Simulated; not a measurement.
Telling isomers of HOSSi− apart by their spectra

These gas-phase data were calculated for one isomer of HOSSi− at PBE0-D3(BJ)/def2-SVPD (harmonic, unscaled wavenumbers; equilibrium rotational constants with average atomic masses):

| Quantity | Value |
| --- | --- |
| rotational constants | 25.52, 3.783, 3.295 GHz |
| all wavenumbers above 1500 cm⁻¹ | 2704 |

Candidates:

(1) `O=[Si-]S`, a singlet
(2) `O[Si-]=S`, a singlet
(3) `O=[SiH][S-]`, a singlet

Problem. Which candidate do the data belong to?

Solution. Candidate (1). No mode falls between 3300 and 4000 cm⁻¹, where the O–H stretch of (2) would stand. The band at 2704 cm⁻¹ lies where the S–H stretch is expected; (3) has no mode between 2500 and 2800 cm⁻¹.

The same quantities for all candidates:

|  | rotational constants (GHz) | wavenumbers above 1500 cm⁻¹ | E above the lowest, PBE0-D3(BJ)/def2-SVPD (kcal/mol) |
| --- | --- | --- | --- |
| (1) | 25.52, 3.783, 3.295 | 2704 | 17.9 |
| (2) | 21.79, 4.606, 3.802 | 3795 | 0.7 |
| (3) | 45.73, 3.925, 3.615 | 2109 | 0.0 |

Harmonic stretches to hydrogen usually lie a few per cent above observed fundamentals. Each candidate is one conformer. Programs: an electronic-structure code.

Cost: 6 timed runs behind this (inputs of 4 atoms) needed 9.3 to 37 s of wall time each (median 25 s), on one thread of Arm Neoverse V1. Launch command: `dft run input.yaml --threads 1 --pin off --max-ram 2610MiB --events-out events.jsonl --progress --plain --runs-dir runs`. The hosts were shared, and the program was a development build.
